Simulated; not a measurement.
The same path of H2N + H3N (7 atoms, charge 0, multiplicity 2) was run twice with different band settings. Lost on the way: H1–N2. Made: H1–N3.

These are results of UKS BLYP-D4/def2-SVP, not measurements.

Relaxed end points:

```xyz
7
Properties=species:S:1:pos:R:3
H 0.124 1.228 -1.025
N 0.068 0.246 -1.334
N -0.548 -0.544 1.164
H -0.527 -0.257 -0.631
H 1.021 -0.135 -1.239
H -0.523 0.390 1.632
H 0.386 -0.929 1.434
```

```xyz
7
Properties=species:S:1:pos:R:3
H -0.611 0.554 0.244
N 0.094 0.166 -1.385
N -0.490 0.250 1.241
H 0.006 -0.867 -1.525
H 1.131 0.271 -1.309
H 0.503 0.398 1.476
H -0.634 -0.771 1.258
```

Common settings: movable images 9; climbing image yes; spring 5.0 eV/Å²; optimiser quadratic models (default); start path through a guess of the saddle point; iteration limit 60; end points relaxed.

| run | force threshold |
| --- | --- |
| 1 | 0.05 eV/Å |
| 2 | 0.2 eV/Å |

Problem. What does each run give, and how far can it be trusted?

Solution. Run 1: converged after 20 iterations, highest image 0.134 eV above the first end. The profile has 3 maxima (images 2, 5, 8) with wells between them (images 4, 6): this band takes more than one step, which may be the mechanism or a detour left from its start path. A vibrational analysis at the climbing image gives one clearly imaginary mode, 1228i cm⁻¹: a first-order saddle point.
Run 2: converged after 13 iterations, highest image 0.187 eV above the first end. The threshold of 0.2 eV/Å is loose, so the images may lie well off the minimum-energy path. The profile has 2 maxima (images 2, 5) with wells between them (image 4): this band takes more than one step, which may be the mechanism or a detour left from its start path. The order of the stationary point at the top wasn't checked.

Wall-clock times: BLYP-D4/def2-SVP relaxation (2 runs, 7 atoms), 16 to 33 s each; BLYP-D4/def2-SVP vibrational analysis, 39 s; BLYP-D4/def2-SVP path search (2 runs, 7 atoms), 3.3 to 5 min each. They ran on one thread (processor not recorded). Launch command: `dft run input.yaml --threads 1 --pin off --max-ram 2048MiB --backend cpu --events-out ev --progress --plain --runs-dir out`. This isn't a like-for-like benchmark. The program was a development build.
